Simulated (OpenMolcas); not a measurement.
**C2H− (SMILES [C-]#C), run twice**

Wanted: a saddle-point search of C2H−, HF/MIDI (constraint angle, constraint atoms (3, 2, 1), constraint value 68).

The calculation is run with OpenMolcas 26.06.

4 further runs of the same task are left out: 4 set aside as unsound or not needed.

## Step 1: The system as given

The species is C2H− (3 atoms), meant as a singlet with charge -1. As SMILES, `[C-]#C`. The coordinates come from a PBE0-D4/def2-TZVPD relaxation. The run starts from this shape.

Bond lengths: C1–C2 1.239 Å, C2–H3 1.071 Å. Angles: C1–C2–H3 180.0°.

## Step 2: Try one

File input.xyz:

```xyz
3

C      0.629700     0.896400     0.445600
C     -0.029800    -0.042400    -0.020900
H     -0.599900    -0.854000    -0.424700
```

File job.inp:

```
>>> EXPORT MOLCAS_PRINT=2
&gateway
baslib=$CurrDir
coord=input.xyz
basis=MIDI
group=NoSym
>>> EXPORT MOLCAS_MAXITER=30
>>> Do While
&seward
&scf
charge=-2
prorbitals=1 1
&slapaf
findts
tsconstraints
a = Angle H3 C2 C1
Value
a = 68 degree
End of TSConstraints
>>> EndDo
>>> COPY $Project.Opt.xyz $CurrDir/final.xyz
>>> COPY $Project.slapaf.h5 $CurrDir/final.slapaf.h5
&mckinley
```

The basis set MIDI is read from a file made from the Basis Set Exchange's data (not shown).

Launch:

```bash
$ export MOLCAS_MEM=1860
$ pymolcas job.inp > job.log
```

What it wrote:

```text
--- Start Module: gateway ---

                                              &GATEWAY

                       available to each process: 1.9 GB of memory, 1 thread

 Basis Set     1 Label: C.MIDI
 Basis set is read from library:.
 basistype.tbl is not found

 Basis Set     2 Label: H.MIDI
 Basis set is read from library:.
 basistype.tbl is not found

++    Symmetry information:
      ---------------------

                    Character Table for C1

                             E
                    a        1  x, y, xy, Rz, z, xz, Ry, yz, Rx, I
--

++    Basis set information:
      ----------------------

      Basis set label: C.MIDI.........

      Electronic valence basis set:
      ------------------
      Associated Effective Charge   6.000000 au
      Associated Actual Charge      6.000000 au
      Nuclear Model: Point charge

[... 90 lines left out ...]
                       available to each process: 1.9 GB of memory, 1 thread

++    Input section:
      --------------

      Header of the integral files:

      Cartesian coordinates in angstrom:
      -----------------------------------------------------
      No.  Label        X            Y            Z
      -----------------------------------------------------
       1   C1         0.62970000   0.89640000   0.44560000
       2   C2        -0.02980000  -0.04240000  -0.02090000
       3   H3        -0.59990000  -0.85400000  -0.42470000
      -----------------------------------------------------
      Nuclear repulsion energy =   19.72148004
--

++    Orbital specifications:
      -----------------------

      Symmetry species               1
                                     a
      Frozen orbitals                0
 WrInp: Error in definition of molecular charge!
 Current implementation only allows double occupations.
 Tot_Charge    :  -2.0000000000000000
 Tot_El_Charge :  -15.000000000000000
 Tot_Nuc_Charge:   13.000000000000000

--- Stop Module: scf /rc=-6 ---

>>> END DO

.########################.
.# Non-zero return code #.
.########################.

    Timing: Wall=1.02 User=0.68 System=0.27
```

It took 1.2 s on 1 thread of Arm Neoverse V1, shared host; peak memory 0.37 GiB.

## Step 3: Diagnosis

The job broke off with an error.

The telling line is `WrInp: Error in definition of molecular charge`. The fault: the electron count doesn't fit the spin or reference typed: an even count needs an odd multiplicity, an odd count an even one. 

## Step 4: The mended input

input.xyz is that of step 2.

File job.input:

```
>>> EXPORT MOLCAS_PRINT=2

&gateway
  baslib=$CurrDir
  coord=input.xyz
  basis=MIDI
  group=NoSym
>>> EXPORT MOLCAS_MAXITER=50
>>> Do While

&seward

&scf
  charge=-1
  thresholds=1e-06 0.001 0.001 0.01
  prorbitals=0

&slapaf
  findts
  tsconstraints
  a = Angle H3 C2 C1
  Value
  a = 68 degree
  End of TSConstraints
>>> EndDo
>>> COPY $Project.Opt.xyz $CurrDir/final.xyz
>>> COPY $Project.slapaf.h5 $CurrDir/final.slapaf.h5

&mckinley
```

The basis set MIDI is read from a file made from the Basis Set Exchange's data (not shown).

Launch:

```bash
$ export MOLCAS_MEM=300
$ pymolcas job.input > job.log
```

What it wrote (excerpt; [...] marks lines left out):

```text
--- Start Module: gateway ---
[...]
--- Stop Module: gateway /rc=_RC_ALL_IS_WELL_ ---
[...]
      Basis functions           20
[...]
       Convergence after  10 Iterations
[...]
::    Total SCF energy                                -75.7271798853
[...]
 *              Molecular gradients               *
 **************************************************
  Irreducible representation: a
 ------------------------------------------------------------------------------------------
                              X                       Y                       Z
 ------------------------------------------------------------------------------------------
  C1                1.08945572258889E-02    1.55071480935369E-02    7.69503025599194E-03
  C2               -7.24597277056960E-03   -1.03114972936185E-02   -5.09765223214531E-03
  H3               -3.64858445531513E-03   -5.19565079991802E-03   -2.59737802384596E-03
 ------------------------------------------------------------------------------------------
[...]
 Geometry is converged in  36 iterations to a Transition State Structure
*****************************************************************************************************************
*****************************************************************************************************************
++ Geometry section
[...]
     Frequency:      i488.25   2025.09   2342.52
[...]
        Frequency:         i488.25 cm-1
      ---------------------------------
[...]
       Convergence after   2 Iterations
[...]
::    Total SCF energy                                -75.6758066138
[...]
      Total spin, S                                     0.0000000000
[...]
      Total electronic charge=   14.000000
      Total            charge=   -1.000000
[...]
      Dipole Moment (debye):
      Origin of the operator (angstrom)=    0.1118    0.1797    0.2605
                   X= -1.4700E-01               Y= -2.8198E-01               Z= -7.4332E-01           Total=  8.0848E-01
      Center of Charge (angstrom)
[...]
--- Start Module: mckinley ---
[...]
--- Stop Module: mckinley /rc=_RC_INVOKED_OTHER_MODULE_ ---
[...]
        Frequency:           10.74 cm-1
      ---------------------------------
[...]
        Frequency:           12.08 cm-1
      ---------------------------------
[...]
        Frequency:         1918.32 cm-1
      ---------------------------------
[...]
        Frequency:         2270.25 cm-1
      ---------------------------------
[...]
```

Run time: 47 s. Hardware: 1 thread of Arm Neoverse V1, shared host; peak memory 0.17 GiB.

The path in brief:

```tsv
step	energy from the first frame kept (eV)	largest force (eV/Å)
0	0.0000	1.0518
2	0.0687	1.5900
4	0.2630	2.7129
6	0.6393	3.3678
8	1.0728	4.0555
10	1.3816	1.1940
12	1.3986	0.1711
14	1.3979	0.0264
16	1.3702	0.4428
18	1.3979	0.0157
20	1.3979	0.0064
22	1.3038	1.2584
24	1.3977	0.0689
26	1.3979	0.0071
28	1.3979	0.0101
30	1.3979	0.0150
32	1.3970	0.0529
34	1.3976	0.0619
35	1.3979	0.0072
```

After the run. Bond lengths: C1–C2 1.271 Å, C2–H3 1.225 Å. Angles: C1–C2–H3 67.6°.

## Step 5: Outcome

Level: HF/MIDI (constraint angle, constraint atoms (3, 2, 1), constraint value 68).

```
                                             quantity                  value
                              total energy at the end           -75.67581 Eh
                                          HOMO energy               -3.11 eV
                                          LUMO energy               12.59 eV
HOMO–LUMO gap (to an unbound level, set by the basis)               15.69 eV
                           lowest harmonic wavenumber  462i cm⁻¹ (imaginary)
                          highest harmonic wavenumber              2270 cm⁻¹
```

**Reading.** 1 mode is imaginary (lowest 462i cm⁻¹): a first-order saddle point. Mulliken charges run from -0.56 on C2 to +0.05 on H3; they depend strongly on the basis.
